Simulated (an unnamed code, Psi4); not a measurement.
Gas-phase reaction in SMILES: P#P -> P#P as doublet, charge +1 + e-

Wanted: adiabatic ionisation energy (0 K, with zero-point energies), in eV. Conventions: open shells spin-unrestricted; non-relativistic; no spin-orbit coupling; 6-31G* and kin with 6d, 5d where marked. Ab initio and DFT rows: single points at B3LYP-D3(BJ) geometries (unnamed code), with unscaled harmonic terms from B3LYP/6-31G* at its own minima.

```csv
species,coefficient,"E at PBE/def2-TZVPD (unnamed code), Eh","zero-point energy, kcal/mol"
P#P,-1,-682.40078,1.14
"P#P as doublet, charge +1",+1,-682.02057,0.98
```

Measured values: CCCBDB table in ASE; they hold spin-orbit and core effects.  Value to compare with, the measured value: 10.53 eV. 1 Eh = 27.2114 eV and 1 eV = 23.0605 kcal/mol.

Question: Work the quantity out at PBE/def2-TZVPD, and compare with the measured value.

Answer: 
- PBE/def2-TZVPD: the sum of coefficient times E is 0.38021 Eh, or 10.346 eV; the thermal terms add -0.007. Result: 10.34 eV. Its error against the measured value is -0.19 eV.
